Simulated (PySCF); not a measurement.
Species: C3H3N.
InChI=1S/C3H3N/c1-3-4-2/h3H,1H2

The closed-shell ground state was solved at several levels (PySCF, density fitting, gas phase, non-relativistic). Isolated species at its PBE0-D3(BJ)/def2-TZVP geometry, gas phase.

```
           level  basis functions  HOMO (eV)  LUMO (eV)  gap (eV)  dipole (D)
     B3LYP/pcJ-2              276      -8.01      -1.65      6.36        3.52
     B97-2/pcJ-2              276      -7.96      -1.45      6.51        3.49
wB97X-D/pcSseg-2              186     -10.05       0.39     10.44        3.51
   PBE0/pcSseg-2              186      -8.24      -1.42      6.82        3.53
    KT3/pcSseg-2              186      -7.11      -2.33      4.78        3.44
  B97-2/pcSseg-2              186      -7.97      -1.46      6.51        3.50
```

**Question.** What might PBE0/pcJ-2 (276 basis functions) give for the same quantities?

**Answer.** HOMO -8.23 eV, LUMO -1.42 eV, gap 6.81 eV, dipole 3.52 D.

**Question.** Over all these levels, which gives the widest orbital gap and which the narrowest?

**Answer.** wB97X-D/pcSseg-2 (range-separated hybrid) has the widest, 10.44 eV, and KT3/pcSseg-2 (GGA) the narrowest, 4.78 eV. The two share the basis. From the narrowest to the widest the HOMO moves by -2.94 eV and the LUMO by +2.72 eV.

**Question.** In the pcSseg-2 basis, how does the gap go with the fixed share of exact exchange?

**Answer.** KT3 (0 %) 4.78 eV; B97-2 (21 %) 6.51 eV; PBE0 (25 %) 6.82 eV. Each rise in the share widens the gap here.

**Question.** How far do the dipole and the HOMO energy spread over the levels?

**Answer.** The dipole runs from 3.44 to 3.53 D (mean 3.50 D) and the HOMO from -10.05 to -7.11 eV.

Wall times with 7 atoms in the input: B97-2/pcSseg-2 NMR shielding, 9.3 s; PBE0/pcSseg-2 NMR shielding, 11 s; wB97X-D/pcSseg-2 NMR shielding, 12 s; KT3/pcSseg-2 NMR shielding, 15 s; B97-2/pcJ-2 indirect spin-spin coupling, 27 s; B3LYP/pcJ-2 indirect spin-spin coupling, 27 s; PBE0/pcJ-2 indirect spin-spin coupling, 28 s. They ran on one thread of Arm Neoverse V1. This isn't a like-for-like benchmark. The hosts were shared, so the times are rough.
